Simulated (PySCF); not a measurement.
Order these species by their calculated properties.

All species are isolated and taken at one optimised geometry, non-relativistic unless stated. Electronic properties by PySCF.

Dipoles, sizes and rotational constants follow the conformer. The torsions of the flexible species, by atom-mapped SMILES:
- `[CH3:1][C:2]([F:3])([F:4])[Si@H:5]([SH:6])[CH2:7][SiH3:8]`: C1–C2–Si5–S6 64°, C2–Si5–C7–Si8 -175°, H–S6–Si5–C2 41°
- `[CH3:1][C:2]#[C:3][P@@H:4](=[S:5])[C:6]([CH3:7])([CH3:8])[CH3:9]`: C3–P4–C6–C7 -69°
- `[F:1][CH:2]([F:3])[C:4]([Cl:5])([Cl:6])[Cl:7]`: F1–C2–C4–Cl5 -59°
- `[CH3:1][C:2](=[O:3])[c:4]1[cH:5][cH:6][cH:7][cH:8][cH:9]1`: C1–C2–C4–C5 0°
- `[CH2:1]=[CH:2][N:3]([SiH3:4])[C@H:5]([CH3:6])[C:7]([F:8])([F:9])[F:10]`: C1–C2–N3–Si4 -169°, C2–N3–C5–C6 -92°, N3–C5–C7–F8 -170°
- `[CH2:1]=[CH:2][C@@H:3]([CH3:4])[CH:5]=[C:6]([CH3:7])[CH3:8]`: C1–C2–C3–C4 -4°, C2–C3–C5–C6 119°
- `[CH2:1]=[C:2](/[CH:3]=[C:4](/[F:5])[Cl:6])[CH2:7][F:8]`: C1–C2–C3–C4 180°, C1–C2–C7–F8 0°
- `[CH2:1]=[C:2]([CH3:3])[P:4]([CH2:5][CH3:6])[CH2:7][CH2:8][CH3:9]`: C1–C2–P4–C5 118°, C2–P4–C5–C6 -69°, C2–P4–C7–C8 73°, P4–C7–C8–C9 177°

The conformers of `CC1=C[C@@H](C)CCC1` aren't listed.

Problem. Rank by HOMO–LUMO gap, lowest first (PBE0/pcSseg-1 at GFN2-xTB geometries).
A. `C=CN([SiH3])[C@H](C)C(F)(F)F`
B. `CC(=O)C1=CC=CC=C1`
C. `FC(F)C(Cl)(Cl)Cl`
D. `CC#C[P@@H](=S)C(C)(C)C`
E. `CC(F)(F)[Si@H](S)C[SiH3]`
F. `CC1=C[C@@H](C)CCC1`

Solution. B (5.71 eV), D (6.24 eV), A (6.84 eV), F (7.38 eV), E (7.58 eV), C (8.11 eV).

Problem. By how much do the two ends of that ranking differ?

Solution. By 2.40 eV, between `FC(F)C(Cl)(Cl)Cl` and `CC(=O)c1ccccc1`.

Problem. Rank by dipole moment, lowest first (PBE0/pcSseg-1 at GFN2-xTB geometries).
A. `CC(c1ccccc1)=O`
B. `CC#C[P@@H](=S)C(C)(C)C`
C. `C=CN([SiH3])[C@H](C)C(F)(F)F`
D. `C=C(/C=C(/F)Cl)CF`
E. `FC([Si@H](S)C[SiH3])(F)C`
F. `FC(F)C(Cl)(Cl)Cl`
G. `C=C[C@@H](C)C=C(C)C`

Solution. D (0.61 D), G (0.76 D), F (1.32 D), C (1.56 D), E (1.86 D), A (3.13 D), B (4.93 D).

Problem. Give the two extremes of that set in atomic units.

Solution. `C=C(/C=C(/F)Cl)CF`: 0.24 au; `CC#C[P@@H](=S)C(C)(C)C`: 1.94 au.

Problem. Rank by HOMO energy, lowest first (PBE0/pcSseg-1 at GFN2-xTB geometries).
A. `FC(F)C(Cl)(Cl)Cl`
B. `[SiH3]C[Si@@H](S)C(F)(F)C`
C. `[P@H](C#CC)(=S)C(C)(C)C`
D. `C=C(/C=C(/F)Cl)CF`

Solution. A (-9.20 eV), B (-7.53 eV), D (-6.99 eV), C (-6.46 eV).

Problem. By how much do the two ends of that ranking differ?

Solution. By 2.74 eV, between `CC#C[P@@H](=S)C(C)(C)C` and `FC(F)C(Cl)(Cl)Cl`.

Problem. Rank by smallest rotational constant, lowest first (GFN2-xTB).
A. `C=C(C)P(CC)CCC`
B. `CC#C[P@@H](=S)C(C)(C)C`
C. `FC(F)C(Cl)(Cl)Cl`
D. `S[Si@H](C[SiH3])C(F)(C)F`
E. `C=CN([SiH3])[C@H](C)C(F)(F)F`

Solution. D (0.564 GHz), B (0.616 GHz), A (0.696 GHz), E (0.759 GHz), C (1.187 GHz).

Time and hardware: 9 timed runs behind this (PBE0/pcSseg-1 NMR shielding; inputs of 8 to 26 atoms) took 20 s to 2.8 min of wall time each (median 36 s), on one thread of various Arm Neoverse and Intel Xeon processors (where recorded). Some hosts were shared with other jobs.
